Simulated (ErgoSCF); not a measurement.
# A workflow on CH2BN− (SMILES [BH2-]C#N)

Wanted: a series of 8 runs (UCAM-B3LYP/pc-0, UCAM-B3LYP/pc-1, UCAM-B3LYP/pc-2, UOLYP/cc-pVDZ) of CH2BN−. 

Program for the calculation: ErgoSCF 3.8.

**1. The structure to begin with**

CH2BN− has 5 atoms, charge -1, and is taken as a doublet. SMILES: `[BH2-]C#N`. The coordinates come from a GFN2-xTB relaxation.

Bond lengths: B1–C2 1.464 Å, C2–N3 1.188 Å, B1–H4 1.209 Å, B1–H5 1.209 Å. Angles: B1–C2–N3 179.9°, C2–B1–H4 120.8°, C2–B1–H5 120.8°, H4–B1–H5 118.3°.

**2. The energy at UCAM-B3LYP/pc-0 (run 1)**

File job.ego:

```
set_nthreads("env")
molecule_inline
B     -0.90567014     0.38042077    -0.46570411
C      1.39860520    -0.58751585     0.72028801
N      3.26805457    -1.37485134     1.68187515
H     -1.68068462    -0.51349528    -2.42064468
H     -2.08028611     2.09544171     0.48418563
EOF
scf.convergence_threshold = 1e-06
scf.use_diagonalization = 1
scf.output_mulliken_pop = 1
spin_polarization = 1
charge = -1
tmpdir = "."
scf.max_number_of_iterations = 70
basis = "pc-0"
run "Camb3lyp"
```

The basis set pc-0 is read from a file made from the Basis Set Exchange's data (not shown).

On the command line:

```
$ ergo job.ego
```

The log of the run:

```text
[...]
INSC SCF_general constructor, number of basis functions: 31
[...]
INSC Energy   1 =        -67.77257666015
[...]
INDE E_LUMO =          0.21283649010
[...]
INSC Energy  26 =       -118.50715858478  ( diff     -0.000000000893948 )
[...]
RESC CONVERGED after  26 iterations.
RESC FINAL ENERGY:       -118.50715858478
RESC FINAL <S2> =          0.76415860413
[...]
INSC SCF: dipole_moment_x [atomic units] =      -0.83107222
INSC SCF: dipole_moment_y [atomic units] =       0.34983937
INSC SCF: dipole_moment_z [atomic units] =      -0.42798478
[...]
```

Wall time 5.4 s (1 thread of Arm Neoverse V1, shared host); peak memory 0.26 GiB.

**3. The energy at UCAM-B3LYP/pc-1 (run 2)**

job.ego, as its differences from that of step 2:

```diff
@@ -15,3 +15,3 @@
 scf.max_number_of_iterations = 70
-basis = "pc-0"
+basis = "pc-1"
 run "Camb3lyp"
```

The basis set pc-1 is read from a file made from the Basis Set Exchange's data (not shown).

On the command line:

```
$ ergo job.ego
```

The log of the run:

```text
[...]
INSC SCF_general constructor, number of basis functions: 52
[...]
INSC Energy   1 =        -41.46370099501
[...]
INDE E_LUMO =          0.19521208596
[...]
INSC Energy  25 =       -118.82523300547  ( diff     -0.000000000264606 )
[...]
RESC CONVERGED after  25 iterations.
RESC FINAL ENERGY:       -118.82523300547
RESC FINAL <S2> =          0.76261003998
[...]
INSC SCF: dipole_moment_x [atomic units] =      -0.90862092
INSC SCF: dipole_moment_y [atomic units] =       0.38251732
INSC SCF: dipole_moment_z [atomic units] =      -0.46793923
[...]
```

It took 24 s on 1 thread of Arm Neoverse V1, shared host; peak memory 0.26 GiB.

Runs 3 to 4 aren't shown in full; the table further down has their settings and results.

**4. A single-point energy at UOLYP/cc-pVDZ (angmin 6) (run 5)**

File job.ego:

```
set_nthreads("env")
XC.angmin = 6
tmpdir = "."
scf.max_number_of_iterations = 70
scf.use_diagonalization = 1
scf.output_mulliken_pop = 1
scf.convergence_threshold = 1e-06
charge = -1
spin_polarization = 1
basis = "cc-pVDZ"
XC.angint = 23
molecule_inline Angstrom
B       -0.479260       0.201310      -0.246440
C        0.740110      -0.310900       0.381160
N        1.729380      -0.727540       0.890010
H       -0.889380      -0.271730      -1.280950
H       -1.100840       1.108860       0.256220
EOF
run "OLYP"
```

The basis set cc-pVDZ is read from a file made from the Basis Set Exchange's data (not shown).

On the command line:

```
$ ergo < job.ego
```

The log of the run:

```text
[...]
INDF Weighted mixed functional:
[...]
INSC Energy   1 =        -46.50403728434
[...]
INDE E_LUMO =          0.14344815694
[...]
INSC Energy  27 =       -118.86505223097  ( diff     -0.000000001036000 )
[...]
RESC CONVERGED after  27 iterations.
RESC FINAL ENERGY:       -118.86505223097
RESC FINAL <S2> =          0.75590676365
[...]
INSC SCF: dipole_moment_x [atomic units] =      -0.80906948
INSC SCF: dipole_moment_y [atomic units] =       0.34027276
INSC SCF: dipole_moment_z [atomic units] =      -0.41665794
[...]
```

Run time: 14 s. Hardware: 1 thread of Arm Neoverse V1, shared host; peak memory 0.26 GiB.

Runs 6 to 7 aren't shown in full; the table further down has their settings and results.

**5. A single-point energy at UOLYP/cc-pVDZ (angmin 6) (run 8)**

job.ego, as its differences from that of step 4:

```diff
@@ -10,3 +10,3 @@
 basis = "cc-pVDZ"
-XC.angint = 23
+XC.angint = 53
 molecule_inline Angstrom
```

The basis set cc-pVDZ is read from a file made from the Basis Set Exchange's data (not shown).

On the command line:

```
$ ergo < job.ego
```

The log of the run:

```text
[...]
INDF Weighted mixed functional:
[...]
INSC Energy   1 =        -46.50416493415
[...]
INDE E_LUMO =          0.14344490699
[...]
INSC Energy  27 =       -118.86506710986  ( diff     -0.000000001035886 )
[...]
RESC CONVERGED after  27 iterations.
RESC FINAL ENERGY:       -118.86506710986
RESC FINAL <S2> =          0.75590774839
[...]
INSC SCF: dipole_moment_x [atomic units] =      -0.80887131
INSC SCF: dipole_moment_y [atomic units] =       0.34056959
INSC SCF: dipole_moment_z [atomic units] =      -0.41662830
[...]
```

Wall time 25 s (1 thread of Arm Neoverse V1, shared host); peak memory 0.26 GiB.

**6. All runs side by side**

| run | level | angular grid order | angmin | energy (Eh) | ⟨S²⟩ | wall time |
| --- | --- | --- | --- | --- | --- | --- |
| 1 | UCAM-B3LYP/pc-0 | – | – | -118.507159 | 0.764 | 5.4 s |
| 2 | UCAM-B3LYP/pc-1 | – | – | -118.825233 | 0.763 | 24 s |
| 3 | UCAM-B3LYP/pc-2 | – | – | -118.897761 | 0.762 | 4 min |
| 4 | UOLYP/cc-pVDZ (angmin 6) | 17 | 6 | -118.865057 | 0.756 | 13 s |
| 5 | UOLYP/cc-pVDZ (angmin 6) | 23 | 6 | -118.865052 | 0.756 | 14 s |
| 6 | UOLYP/cc-pVDZ (angmin 6) | 29 | 6 | -118.865067 | 0.756 | 16 s |
| 7 | UOLYP/cc-pVDZ (angmin 6) | 41 | 6 | -118.865067 | 0.756 | 20 s |
| 8 | UOLYP/cc-pVDZ (angmin 6) | 53 | 6 | -118.865067 | 0.756 | 25 s |

Convergence of the total energy of doublet CH2BN− with the angular grid order, against the last point:

```csv
angular grid order,from the last (mEh),wall time
17,+0.011,13 s
23,+0.015,14 s
29,+0.000,16 s
41,+0.000,20 s
53,+0.000,25 s
```

**7. Summary of results**

| quantity | value |
| --- | --- |
| run 8, UOLYP/cc-pVDZ: total energy | -118.86507 Eh |
| run 8, UOLYP/cc-pVDZ: ⟨S²⟩ | 0.756 |

**Reading.** Totals of different functionals can't be ranked against each other. All runs together took 6 min, the longest 4 min.
